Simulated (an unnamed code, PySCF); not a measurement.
Species: CHO₂, net charge 0, doublet state. SMILES: O=[C]O
Geometry: cis conformer (H on the same side as the terminal O), which lies above the trans one; optimised at B3LYP-D3(BJ)/def2-TZVP (unnamed code).

Wanted: atomisation energy, in kcal/mol. Conventions: no spin-orbit coupling; UHF or UKS for open shells; atomisation electronic, to ground-state atoms; dispersion terms only where a functional's name holds one; frozen cores in correlated levels; non-relativistic; six Cartesian d functions in 6-31G* and its kin unless marked 5d. CBS(X,Y): correlation extrapolated as X^-3; Hartree-Fock from the larger set. [CCSD(T)-MP2]/basis is that difference in the basis named. Ab initio and DFT rows: single points at B3LYP-D3(BJ) geometries (unnamed code).

```json
[
 {"species": "O=[C]O", "coefficient": "-1", "E at M06-2X/6-31G* (5d) (PySCF), Eh": "-189.00827", "E at PBE0/def2-TZVPD (unnamed code), Eh": "-188.97683"},
 {"species": "C atom", "coefficient": "+1", "E at M06-2X/6-31G* (5d) (PySCF), Eh": "-37.82757", "E at PBE0/def2-TZVPD (unnamed code), Eh": "-37.80543"},
 {"species": "H atom", "coefficient": "+1", "E at M06-2X/6-31G* (5d) (PySCF), Eh": "-0.49667", "E at PBE0/def2-TZVPD (unnamed code), Eh": "-0.50104"},
 {"species": "O atom", "coefficient": "+2", "E at M06-2X/6-31G* (5d) (PySCF), Eh": "-75.03133", "E at PBE0/def2-TZVPD (unnamed code), Eh": "-75.01925"}
]
```

Coupled cluster (unnamed code) is a level with limits of its own, used here on species with T1 under 0.025 (0.045 for open shells) and stable references: RI-MP2/CBS(aug-cc-pVTZ,aug-cc-pVQZ)+[CCSD(T)-MP2]/aug-cc-pVTZ. Value to compare with, RI-MP2/CBS(aug-cc-pVTZ,aug-cc-pVQZ)+[CCSD(T)-MP2]/aug-cc-pVTZ (unnamed code): 393.6 kcal/mol. 1 Eh = 627.5095 kcal/mol.

### Question
Compute it at each level from the table, and compare with RI-MP2/CBS(aug-cc-pVTZ,aug-cc-pVQZ)+[CCSD(T)-MP2]/aug-cc-pVTZ (unnamed code).

### Answer

- M06-2X/6-31G* (5d): the sum of coefficient times E is 0.62137 Eh, or 389.92 kcal/mol. Result: 389.9 kcal/mol. Its difference against RI-MP2/CBS(aug-cc-pVTZ,aug-cc-pVQZ)+[CCSD(T)-MP2]/aug-cc-pVTZ (unnamed code) is -3.7 kcal/mol.
- PBE0/def2-TZVPD: the sum of coefficient times E is 0.63186 Eh, or 396.50 kcal/mol. Result: 396.5 kcal/mol. Its difference against RI-MP2/CBS(aug-cc-pVTZ,aug-cc-pVQZ)+[CCSD(T)-MP2]/aug-cc-pVTZ (unnamed code) is 2.9 kcal/mol.
